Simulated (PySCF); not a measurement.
Gas-phase reaction: CH3SiH + C4H6 (cyclic) ⇌ SiH4 + C5H6 (cyclopentadiene)

Computed with PySCF and rigid-rotor harmonic-oscillator thermochemistry at 1 bar. † marks an energy on the PBE0/def2-TZVP geometry and frequencies; other levels use their own. CCSD(T) freezes the core. 6-31G* has spherical d functions here. All species are closed-shell singlets. B3LYP is the form with VWN-RPA correlation. CH3SiH: computed as isolated molecules; such fragments, hydroxides, amides, oligomers or adducts are transient or little studied in the gas. CCSD(T) isn't extrapolated to the basis-set limit.

```csv
level,"ΔH°(298 K), kJ"
B3LYP/6-31G*,[?]
BLYP/def2-TZVP†,-203
CCSD(T)/def2-SVP†,[?]
HF/6-31G*,-200
PBE/def2-SVP,[?]
r2SCAN/def2-TZVP†,-221
ωB97M-V/def2-TZVP†,-197
ωB97X-V/def2-TZVP†,[?]
```

Question: Some entries are withheld; supply them.

Answer: 
- B3LYP/6-31G*, ΔH°(298 K), kJ: -196
- CCSD(T)/def2-SVP†, ΔH°(298 K), kJ: -209
- PBE/def2-SVP, ΔH°(298 K), kJ: -203
- ωB97X-V/def2-TZVP†, ΔH°(298 K), kJ: -208
